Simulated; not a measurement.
**Loss of C2H6: C4H10S → C2H4S + C2H6**

Species: C4H10S (1-butanethiol) `CCCCS`, singlet; C2H4S `C=CS`, singlet; C2H6 (ethane) `CC`, singlet. 

Shapes, held fixed at every level: PBE0-D4/def2-TZVP. Flexible molecules stand in one conformer, not always the lowest. Programs: an electronic-structure code. Electronic energies: no zero-point or thermal term.

(1) Estimate ΔE of this reaction.

Answers

(1) The highest level, CCSD(T)/CBS estimate, gives ΔE = +100.7 kJ/mol; the levels span +84.7 to +110.0. The column of differences is taken from that level and isn't an error. No measured value is set beside it here. The CBS estimate extrapolates MP2 from def2-TZVPP and def2-QZVPP and adds CCSD(T) − MP2 in the triple-zeta set, cores frozen. Core time is wall time times threads, on shared x86 and Arm servers, and rough.

| level | kind | ΔE (kJ/mol) | less CCSD(T)/CBS estimate | core time (sum over the molecules) |
| --- | --- | --- | --- | --- |
| PBE-D4/def2-TZVPP | GGA | +95.5 | -5.2 | 11 s |
| B3LYP-D4/def2-TZVPP | global hybrid | +85.5 | -15.2 | 19 s |
| wB97X-V/def2-TZVPP | range-separated hybrid | +110.0 | +9.3 | 31 s |
| B2PLYP/def2-TZVPP | double hybrid | +84.7 | -16.0 | 23 s |
| MP2/def2-TZVPP | perturbation theory | +107.8 | +7.1 | – |
| CCSD(T)/def2-TZVPP | coupled cluster or CI | +99.2 | -1.5 | 19 min |
| CCSD(T)/CBS estimate | coupled cluster or CI | +100.7 | 0.0 | 30 min |

Cost: 17 of the runs behind this (inputs of 7 to 15 atoms) took 0.75 s to 18 min of wall time each (median 3.8 s), on 2 to 4 threads of AMD EPYC 7R13 or Arm Neoverse V1 (where recorded). Some hosts were shared with other jobs. The program was a development build.
